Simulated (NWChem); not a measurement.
Species: pyridine (C$_{5}$H$_{5}$N); SMILES c1ccncc1

Computed with NWChem. Pople sets run with spherical d functions. Each level has its own optimisation. Computed dipoles belong to the equilibrium geometry; the measured one is vibrationally averaged.

Measured dipole moment: 2.19 D (NIST CCCBDB, as tabulated in the package chemicals).

| level | dipole moment (D) | computed − measured |
|---|---|---|
| Hartree-Fock/STO-3G | 2.06 | -0.13 |
| Hartree-Fock/3-21G | 2.40 | +0.21 |
| Hartree-Fock/6-31G* | 2.31 | +0.12 |
| B3LYP/6-31G* | 2.18 | -0.01 |
| LDA (Slater exchange, VWN5)/def2-SVP | 2.13 | -0.06 |
| PBE/def2-SVP | 2.09 | -0.10 |
| BLYP/def2-SVP | 2.06 | -0.13 |
| PBE0/def2-SVP | 2.17 | -0.02 |
